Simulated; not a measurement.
1T (CdI2-type) TiTe2, treated with PBEsol-D3(BJ) (plane waves, PAW).

Settings: plane-wave cutoff 520 eV, 18×18×10 k mesh (along the axes of the cell as run), Fermi–Dirac smearing 0.05 eV, no spin polarisation, scalar-relativistic PAW data made under PBE.

Properties against volume:

Shape and atoms are relaxed at each volume.

```json
[
 {"V (Å³/atom)": "22.584", "P (GPa)": "2.54", "c (Å)": "6.140", "a (Å)": "3.570"},
 {"V (Å³/atom)": "23.055", "P (GPa)": "1.19", "c (Å)": "6.179", "a (Å)": "3.595"},
 {"V (Å³/atom)": "23.525", "P (GPa)": "0.00", "c (Å)": "6.224", "a (Å)": "3.618"},
 {"V (Å³/atom)": "23.996", "P (GPa)": "-1.03", "c (Å)": "6.270", "a (Å)": "3.641"},
 {"V (Å³/atom)": "24.466", "P (GPa)": "-1.90", "c (Å)": "6.322", "a (Å)": "3.661"}
]
```

Note: the volume lies 12 % below that of the published cell; the bulk modulus comes from volumes at which shape and atoms were relaxed.
